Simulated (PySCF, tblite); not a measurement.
**C₃H₉F₃NP, a complex of two parts: infrared bands, NMR shifts and interaction energy**

Aim: the infrared bands, NMR shifts and interaction energy of `FP(F)F` with `CN(C)C`.

Computed with tblite 0.8.0 and PySCF 2.14.0; each step states its level. No surroundings beyond the atoms listed, unless a continuum is named. Atoms count from 0, parts from 1.

## Step 1: The system as given

17 atoms, charge 0, multiplicity 1; geometry: rigid parts in contact. Parts: 1 = atoms 0–3, `FP(F)F`, charge 0; 2 = atoms 4–16, `CN(C)C`, charge 0.

## Step 2: Search for minima with GFN2-xTB

What the job is given:

```
{"job": {"kind": "dock", "xc": "GFN2-xTB", "basis": "xTB"}, "charge": 0, "multiplicity": 1, "parts": [{"atoms": "0-3", "charge": 0, "multiplicity": 1}, {"atoms": "4-16", "charge": 0, "multiplicity": 1}]}
F     -0.885716    -1.017852    -0.211657
P      0.006963    -0.004582     0.642431
F      1.321979    -0.253822    -0.230412
F     -0.443226     1.276255    -0.200362
C      1.839969     2.640023     1.507123
N      2.646208     1.807022     2.373319
C      4.008776     2.288691     2.447294
C      2.056827     1.690904     3.689800
H      0.839976     2.214831     1.432428
H      2.285090     2.657383     0.513182
H      1.753855     3.677318     1.870717
H      4.434590     2.310241     1.445037
H      4.081232     3.299493     2.881299
H      4.596489     1.605577     3.058973
H      1.054506     1.275155     3.597429
H      2.659943     1.013236     4.292452
H      1.988369     2.658463     4.213451
```

Method: GFN2-xTB search for minima from random contacts, gas phase.

Started as:

```console
> OMP_NUM_THREADS=1 python cluster_run.py task.json out
```

This one command runs all jobs of the session in turn.

Log:

```text
step      E/eV     max force
  0    -837.36032    0.304
  1    -837.36309    0.205
  2    -837.36568    0.164
  3    -837.36755    0.201
  4    -837.37063    0.217
  5    -837.37287    0.160
  6    -837.37527    0.185
  7    -837.37845    0.223
  8    -837.38312    0.228
  9    -837.38778    0.224
 10    -837.39138    0.175
 11    -837.39445    0.146
 12    -837.39686    0.153
 13    -837.39879    0.117
 14    -837.40015    0.070
 15    -837.40091    0.062
 16    -837.40141    0.089
 17    -837.40191    0.092
 18    -837.40259    0.074
 19    -837.40362    0.096
 20    -837.40515    0.118
 21    -837.40711    0.112
 22    -837.40901    0.110
 23    -837.41055    0.100
 24    -837.41200    0.078
 25    -837.41361    0.096
 26    -837.41528    0.094
 27    -837.41693    0.097
 28    -837.41874    0.134
 29    -837.42138    0.171
 30    -837.42566    0.202
 31    -837.43167    0.407
 32    -837.43678    0.447
 33    -837.45303    0.336
 34    -837.49223    0.480
 35    -837.51220    0.524
 36    -837.52271    0.519
 37    -837.53545    0.264
 38    -837.53975    0.131
 39    -837.54235    0.125
 40    -837.54633    0.143
 41    -837.54925    0.150
 42    -837.55316    0.151
 43    -837.55790    0.184
 44    -837.56536    0.216
 45    -837.57957    0.349
 46    -837.60828    0.547
 47    -837.63764    0.819
 48    -837.66154    1.113
 49    -837.67598    1.385
 50    -837.70010    1.240
 51    -837.73955    1.022
 52    -837.78304    0.963
 53    -837.84806    0.882
 54    -837.91320    0.693
 55    -837.96161    0.810
 56    -837.95651    0.441
 57    -838.00354    0.373
 58    -838.01488    0.200
 59    -838.02354    0.165
 60    -838.03008    0.239
 61    -838.03714    0.214
 62    -838.04917    0.207
 63    -838.05633    0.239
 64    -838.06211    0.262
 65    -838.06633    0.200
 66    -838.07037    0.143
 67    -838.07338    0.125
 68    -838.07540    0.143
 69    -838.07680    0.103
 70    -838.07826    0.084
 71    -838.08034    0.112
 72    -838.08311    0.197
 73    -838.08613    0.220
 74    -838.08909    0.163
 75    -838.09196    0.160
 76    -838.09491    0.161
 77    -838.09819    0.201
 78    -838.10149    0.163
 79    -838.10434    0.136
 80    -838.10677    0.115
 81    -838.10865    0.155
 82    -838.11006    0.139
 83    -838.11122    0.075
 84    -838.11217    0.066
 85    -838.11297    0.076
 86    -838.11363    0.072
 87    -838.11416    0.069
 88    -838.11457    0.054
 89    -838.11497    0.067
 90    -838.11545    0.075
 91    -838.11597    0.068
 92    -838.11668    0.077
 93    -838.11760    0.077
 94    -838.11868    0.089
 95    -838.11990    0.092
 96    -838.12125    0.099
 97    -838.12251    0.094
 98    -838.12331    0.054
 99    -838.12368    0.043
100    -838.12391    0.035
101    -838.12415    0.046
102    -838.12435    0.045
103    -838.12446    0.031
104    -838.12453    0.022
105    -838.12460    0.020
106    -838.12477    0.031
107    -838.12490    0.043
108    -838.12506    0.038
109    -838.12515    0.032
110    -838.12525    0.031
111    -838.12533    0.027
112    -838.12541    0.026
113    -838.12547    0.022
114    -838.12555    0.026
115    -838.12563    0.023
116    -838.12572    0.027
117    -838.12579    0.028
118    -838.12586    0.024
119    -838.12596    0.023
120    -838.12608    0.028
121    -838.12621    0.032
122    -838.12633    0.031
123    -838.12644    0.026
124    -838.12655    0.026
125    -838.12663    0.028
126    -838.12668    0.020
127    -838.12670    0.012

distinct minima (kcal/mol above the one taken): 0.00 2.38 16.23 18.83
by PBE0-D3(BJ)/def2-SVP single points: 0.00 2.77 - -
binding energy -19.761 kcal/mol
```

Along the way:

| step | energy from step 0 (eV) | largest force (eV/Å) |
| --- | --- | --- |
| 0 | 0.0000 | 0.3034 |
| 5 | -0.0126 | 0.1600 |
| 10 | -0.0311 | 0.1755 |
| 15 | -0.0406 | 0.0622 |
| 20 | -0.0448 | 0.1181 |
| 25 | -0.0533 | 0.0961 |
| 30 | -0.0653 | 0.2029 |
| 35 | -0.1519 | 0.5240 |
| 40 | -0.1860 | 0.1427 |
| 45 | -0.2192 | 0.3491 |
| 50 | -0.3398 | 1.2397 |
| 55 | -0.6013 | 0.8108 |
| 60 | -0.6698 | 0.2389 |
| 65 | -0.7060 | 0.2004 |
| 70 | -0.7179 | 0.0843 |
| 75 | -0.7316 | 0.1601 |
| 80 | -0.7464 | 0.1150 |
| 85 | -0.7527 | 0.0759 |
| 90 | -0.7551 | 0.0752 |
| 95 | -0.7596 | 0.0914 |
| 100 | -0.7636 | 0.0346 |
| 105 | -0.7643 | 0.0203 |
| 110 | -0.7649 | 0.0312 |
| 115 | -0.7653 | 0.0239 |
| 120 | -0.7658 | 0.0278 |
| 125 | -0.7663 | 0.0285 |
| 127 | -0.7664 | 0.0121 |

Close pairs (by a distance rule), those that changed most:

| bond | before (Å) | after (Å) | change (Å) |
| --- | --- | --- | --- |
| F0–P1 | 1.598 | 1.649 | +0.051 |
| P1–F2 | 1.598 | 1.606 | +0.008 |
| P1–F3 | 1.598 | 1.606 | +0.008 |
| C6–H12 | 1.102 | 1.095 | -0.008 |
| C7–H16 | 1.102 | 1.095 | -0.007 |
| C4–H10 | 1.103 | 1.095 | -0.007 |
| C4–N5 | 1.447 | 1.451 | +0.004 |
| N5–C6 | 1.447 | 1.451 | +0.004 |

Contacts between the parts in the structure taken on (a selection, picked against the atoms' radii; other short pairs can be missing):

| atoms | distance (Å) | kind (by distance and angle) | angle (°) |
| --- | --- | --- | --- |
| P1···N5 | 2.26 | pnictogen bond | 168 |

Minima and a leading contact of each: 0.00 kcal/mol, P1···N5 2.26 Å (pnictogen bond); 2.38 kcal/mol, P1···N5 2.32 Å (pnictogen bond); 16.23 kcal/mol, H16···P1 2.53 Å (weak hydrogen bond); 18.83 kcal/mol, F2···H15 2.84 Å (at van der Waals distance).

## Step 3: Harmonic vibrations: GFN2-xTB

What the job is given:

```
{"job": {"kind": "ir", "xc": "GFN2-xTB", "basis": "xTB"}, "charge": 0, "multiplicity": 1, "parts": [{"atoms": "0-3", "charge": 0, "multiplicity": 1}, {"atoms": "4-16", "charge": 0, "multiplicity": 1}]}
F      0.643720    -1.222257     0.298977
P      1.366783    -0.039668     1.192684
F      1.858331     0.667536    -0.162564
F     -0.037053     0.735195     1.279272
C      1.701461     3.107226     1.498586
N      2.140058     1.869705     2.117438
C      3.581426     1.720689     2.037264
C      1.688106     1.778466     3.493361
H      0.615720     3.168113     1.539540
H      2.009491     3.117480     0.454974
H      2.124179     3.983047     2.002544
H      3.891524     1.766245     0.995018
H      4.102497     2.503470     2.597985
H      3.861913     0.747793     2.438746
H      0.601771     1.841737     3.521612
H      1.989424     0.815665     3.903334
H      2.106479     2.577896     4.113734
```

Level: GFN2-xTB harmonic vibrations, gas phase.

Log:

```text
mode    cm-1     km/mol
  1      58.8      0.40
  2     130.4      0.04
  3     135.3      0.22
  4     183.6      2.36
  5     194.0      0.14
  6     202.2      0.06
  7     221.5      9.17
  8     243.7      0.30
  9     247.8      0.28
 10     333.1      4.27
 11     336.8     22.59
 12     424.7      1.13
 13     425.7      9.92
 14     434.7     27.87
 15     469.6     70.95
 16     624.4    508.12
 17     697.9    181.75
 18     769.5    147.07
 19     885.2     37.40
 20    1029.9      0.02
 21    1051.8      6.68
 22    1054.1      7.22
 23    1082.0      6.73
 24    1088.0     12.88
 25    1219.9     16.17
 26    1275.0      1.98
 27    1277.0      5.66
 28    1413.6      1.26
 29    1415.5      1.45
 30    1435.5      0.58
 31    1471.6      0.91
 32    1477.1      2.06
 33    1477.2      1.71
 34    1487.5     10.25
 35    1488.8      6.49
 36    1497.0     25.11
 37    2933.5     30.86
 38    2939.2     11.39
 39    2943.7    129.05
 40    3017.9      3.06
 41    3023.0     32.42
 42    3030.7      5.41
 43    3032.6      3.47
 44    3038.4     29.77
 45    3039.4     17.37
```

The strongest bands and the atoms that carry them:

| cm⁻¹ | km/mol | atoms |
| --- | --- | --- |
| 470 | 71.0 | N5 42 % |
| 624 | 508.1 | F0 48 %, P1 44 % |
| 698 | 181.8 | P1 42 %, F3 29 %, F2 29 % |
| 770 | 147.1 | P1 45 %, F2 24 %, F3 23 % |
| 885 | 37.4 | C6 22 %, C7 22 %, C4 22 %, N5 12 % |
| 2944 | 129.1 | H12 56 %, H16 30 % |

Strongest bands of the parts alone (cm⁻¹, km/mol): part 1: 725 (217), 725 (217), 819 (106); part 2: 2847 (245), 3018 (112), 3018 (110).

On forming the cluster at 298.15 K and 1 atm (harmonic, kcal/mol): zero-point energy +1.85, all enthalpy terms beyond the electronic energy +1.84, −TΔS +11.03.

## Step 4: Nuclear shieldings: PBE0/pcSseg-1

The job, as its differences from that of step 3:

```diff
@@ -1,2 +1,2 @@
-{"job": {"kind": "ir", "xc": "GFN2-xTB", "basis": "xTB"}, "charge": 0, "multiplicity": 1, "parts": [{"atoms": "0-3", "charge": 0, "multiplicity": 1}, {"atoms": "4-16", "charge": 0, "multiplicity": 1}]}
+{"job": {"kind": "nmr", "xc": "PBE0", "basis": "pcSseg-1"}, "charge": 0, "multiplicity": 1, "parts": [{"atoms": "0-3", "charge": 0, "multiplicity": 1}, {"atoms": "4-16", "charge": 0, "multiplicity": 1}]}
 F      0.643720    -1.222257     0.298977
```

With the program's defaults for keys left out, this is: GIAO PBE0/pcSseg-1 NMR shielding, non-relativistic, gas phase.

Log:

```text
coarse grid: 14784 points
cycle   1  E = -814.5764180967  dE =  8.054e-01  |g| = 8.771e-01  |ddm| = 3.534e+00
cycle   2  E = -814.4289333735  dE =  1.475e-01  |g| = 1.344e+00  |ddm| = 1.285e+00
cycle   3  E = -814.7027959121  dE = -2.739e-01  |g| = 8.678e-02  |ddm| = 7.696e-01
cycle   4  E = -814.7039500766  dE = -1.154e-03  |g| = 4.932e-02  |ddm| = 1.066e-01
cycle   5  E = -814.7044169474  dE = -4.669e-04  |g| = 1.278e-02  |ddm| = 4.201e-02
cycle   6  E = -814.7044450326  dE = -2.809e-05  |g| = 3.105e-03  |ddm| = 9.178e-03
cycle   7  E = -814.7044469487  dE = -1.916e-06  |g| = 4.334e-04  |ddm| = 2.095e-03
final grid: 139704 points
cycle   8  E = -814.7666256646  dE = -4.530e-05  |g| = 8.375e-03  |ddm| = 2.482e-02
cycle   9  E = -814.7666189648  dE =  6.700e-06  |g| = 9.853e-03  |ddm| = 1.447e-02
cycle  10  E = -814.7666431824  dE = -2.422e-05  |g| = 1.439e-03  |ddm| = 8.523e-03
cycle  11  E = -814.7666435777  dE = -3.953e-07  |g| = 2.243e-04  |ddm| = 1.054e-03
cycle  12  E = -814.7666435862  dE = -8.464e-09  |g| = 5.081e-05  |ddm| = 1.514e-04
cycle  13  E = -814.7666435866  dE = -3.624e-10  |g| = 2.802e-05  |ddm| = 5.294e-05
converged SCF energy = -814.7666435866

GIAO shielding tensors (ppm)
atom      isotropic    diamagn.    paramagn.     s11        s22        s33       span
  0 F      186.691     480.538    -293.847     32.988    189.511    337.575    304.587
  1 P      227.298     961.918    -734.619     82.299    194.275    405.321    323.022
  2 F      252.537     478.876    -226.339    176.146    219.278    362.186    186.040
  3 F      252.273     479.523    -227.250    175.327    219.019    362.473    187.147
  4 C      143.500     246.815    -103.315    122.095    122.181    186.225     64.130
  5 N      205.132     327.619    -122.487    198.233    207.101    210.063     11.830
  6 C      142.220     245.390    -103.170    118.559    122.593    185.506     66.947
  7 C      142.255     246.585    -104.330    118.603    122.571    185.591     66.989
  8 H       29.071      32.257      -3.186     24.528     27.613     35.071     10.543
  9 H       29.061      32.153      -3.092     24.491     27.641     35.051     10.560
 10 H       29.761      28.935       0.827     25.882     27.141     36.261     10.378
 11 H       29.332      29.781      -0.449     24.620     27.800     35.577     10.957
 12 H       29.928      26.473       3.455     26.329     27.278     36.177      9.848
 13 H       29.660      29.984      -0.324     25.971     27.160     35.850      9.880
 14 H       29.317      30.616      -1.299     24.543     27.857     35.551     11.008
 15 H       29.686      30.555      -0.869     26.009     27.128     35.922      9.913
 16 H       29.922      27.354       2.567     26.351     27.249     36.165      9.814

== part 1 alone, relaxed ==
coarse grid: 4888 points
cycle   1  E = -640.3654619103  dE =  4.907e-01  |g| = 8.280e-01  |ddm| = 1.913e+00
cycle   2  E = -640.2176950935  dE =  1.478e-01  |g| = 1.304e+00  |ddm| = 1.189e+00
cycle   3  E = -640.4775961752  dE = -2.599e-01  |g| = 3.427e-02  |ddm| = 6.854e-01
cycle   4  E = -640.4777744819  dE = -1.783e-04  |g| = 1.044e-02  |ddm| = 3.961e-02
cycle   5  E = -640.4777898341  dE = -1.535e-05  |g| = 9.324e-04  |ddm| = 8.346e-03
cycle   6  E = -640.4777900728  dE = -2.387e-07  |g| = 3.188e-04  |ddm| = 1.472e-03
final grid: 46744 points
cycle   7  E = -640.5179543157  dE = -1.400e-05  |g| = 1.348e-03  |ddm| = 8.875e-03
cycle   8  E = -640.5179541826  dE =  1.331e-07  |g| = 1.705e-03  |ddm| = 2.182e-03
cycle   9  E = -640.5179546314  dE = -4.488e-07  |g| = 2.089e-04  |ddm| = 1.009e-03
cycle  10  E = -640.5179546368  dE = -5.440e-09  |g| = 5.552e-05  |ddm| = 1.771e-04
cycle  11  E = -640.5179546371  dE = -3.155e-10  |g| = 3.238e-05  |ddm| = 4.686e-05
cycle  12  E = -640.5179546373  dE = -1.522e-10  |g| = 3.643e-06  |ddm| = 1.616e-05
converged SCF energy = -640.5179546373

GIAO shielding tensors (ppm)
atom      isotropic    diamagn.    paramagn.     s11        s22        s33       span
  0 F      198.484     473.515    -275.031     49.621    202.549    343.282    293.661
  1 P      175.549     958.624    -783.075     85.629     85.680    355.337    269.707
  2 F      198.475     473.516    -275.041     49.630    202.508    343.287    293.657
  3 F      198.447     473.518    -275.070     49.563    202.458    343.321    293.758

== part 2 alone, relaxed ==
coarse grid: 9904 points
cycle   1  E = -174.1840994537  dE =  2.194e-01  |g| = 3.022e-01  |ddm| = 2.858e+00
cycle   2  E = -174.1818638691  dE =  2.236e-03  |g| = 3.283e-01  |ddm| = 6.864e-01
cycle   3  E = -174.2095496212  dE = -2.769e-02  |g| = 5.073e-02  |ddm| = 3.677e-01
cycle   4  E = -174.2099629147  dE = -4.133e-04  |g| = 2.053e-02  |ddm| = 4.291e-02
cycle   5  E = -174.2100430683  dE = -8.015e-05  |g| = 3.826e-03  |ddm| = 1.485e-02
cycle   6  E = -174.2100460337  dE = -2.965e-06  |g| = 5.114e-04  |ddm| = 3.652e-03
final grid: 92968 points
cycle   7  E = -174.2327252599  dE = -2.498e-05  |g| = 7.883e-03  |ddm| = 1.951e-02
cycle   8  E = -174.2327210888  dE =  4.171e-06  |g| = 8.889e-03  |ddm| = 1.454e-02
cycle   9  E = -174.2327413007  dE = -2.021e-05  |g| = 7.432e-04  |ddm| = 7.947e-03
cycle  10  E = -174.2327414070  dE = -1.063e-07  |g| = 1.600e-04  |ddm| = 6.283e-04
cycle  11  E = -174.2327414118  dE = -4.867e-09  |g| = 1.834e-05  |ddm| = 1.100e-04
cycle  12  E = -174.2327414119  dE = -7.367e-11  |g| = 3.311e-06  |ddm| = 2.737e-05
converged SCF energy = -174.2327414119

GIAO shielding tensors (ppm)
atom      isotropic    diamagn.    paramagn.     s11        s22        s33       span
  0 C      137.964     247.624    -109.660    111.418    117.074    185.401     73.983
  1 N      233.882     320.643     -86.760    198.775    251.409    251.462     52.687
  2 C      137.990     247.628    -109.639    111.405    117.155    185.408     74.004
  3 C      138.017     247.626    -109.610    111.415    117.202    185.432     74.017
  4 H       29.334      30.511      -1.177     25.285     26.787     35.929     10.644
  5 H       29.335      30.513      -1.179     25.286     26.789     35.928     10.642
  6 H       30.093      30.653      -0.560     27.407     27.460     35.411      8.004
  7 H       29.336      30.515      -1.179     25.289     26.790     35.929     10.639
  8 H       30.097      30.655      -0.558     27.413     27.462     35.415      8.002
  9 H       29.334      30.511      -1.177     25.286     26.785     35.931     10.645
 10 H       29.339      30.515      -1.176     25.292     26.791     35.934     10.642
 11 H       29.336      30.512      -1.176     25.287     26.788     35.933     10.646
 12 H       30.101      30.661      -0.560     27.419     27.465     35.419      7.999
```

Run time: 1.8 min. Hardware: 1 thread of Intel Xeon at 2.50GHz, shared host; peak memory 0.78 GiB.

The references, computed at this level on geometries of the same kind, shield at (ppm): ¹H TMS 31.72, ¹³C TMS 186.9, ¹⁹F CFCl3 170.9, ¹⁵N NH3 267.7, ³¹P H3PO4 318.4. Their shielding less the atom's gives the shift. The references are single molecules in the gas phase, so shifts against H2O, NH3, PH3, H3PO4 or CFCl3 are not on the usual liquid scales and can be off by tens of ppm. Atoms listed in one row are averaged.

| atoms | environment | σ (ppm) | δ (ppm) |
| --- | --- | --- | --- |
| C6, C7 | carbon bonded to N, 3 H | 142.2 | 44.7 |
| C4 | carbon bonded to N, 3 H | 143.5 | 43.4 |
| H8, H9 | hydrogen on a carbon bonded to N | 29.07 | 2.65 |
| H11, H14 | hydrogen on a carbon bonded to N | 29.32 | 2.39 |
| H13, H15 | hydrogen on a carbon bonded to N | 29.67 | 2.04 |
| H10 | hydrogen on a carbon bonded to N | 29.76 | 1.96 |
| H12, H16 | hydrogen on a carbon bonded to N | 29.92 | 1.79 |
| F0 | fluorine bonded to P | 186.7 | -15.7 |
| F2, F3 | fluorine bonded to P | 252.4 | -81.5 |
| P1 | phosphorus bonded to 3 F | 227.3 | 91.1 |
| N5 | nitrogen bonded to 3 C | 205.1 | 62.6 |

The run also stored atomic charges by several schemes (e):

| atoms | Mulliken | IAO | Hirshfeld | ESP fit |
| --- | --- | --- | --- | --- |
| F0 | -0.43 | -0.52 | -0.23 | -0.24 |
| P1 | 1.10 | 1.31 | 0.38 | 0.30 |
| F2, F3 | -0.40 | -0.50 | -0.16 | -0.15 |
| C4 | -0.10 | -0.31 | -0.07 | -0.34 |
| N5 | -0.72 | -0.18 | -0.03 | -0.06 |
| C6, C7 | -0.11 | -0.32 | -0.07 | -0.22 |

Mayer bond orders: F0–P1 0.87, P1–F2 0.86, P1–F3 0.86, C4–N5 0.91, N5–C6 0.93, N5–C7 0.93.

Against the parts alone, each relaxed by itself:

| atom | σ alone (ppm) | σ in the cluster | shift on binding (ppm) |
| --- | --- | --- | --- |
| F2 | 198.47 | 252.54 | -54.06 |
| F3 | 198.45 | 252.27 | -53.83 |
| P1 | 175.55 | 227.30 | -51.75 |
| N5 | 233.88 | 205.13 | +28.75 |
| F0 | 198.48 | 186.69 | +11.79 |
| H15 | 29.34 | 29.69 | -0.35 |
| H10 | 30.09 | 29.76 | +0.33 |
| H13 | 29.33 | 29.66 | -0.33 |
| H9 | 29.33 | 29.06 | +0.27 |

(Continued in part 2 of 3.)
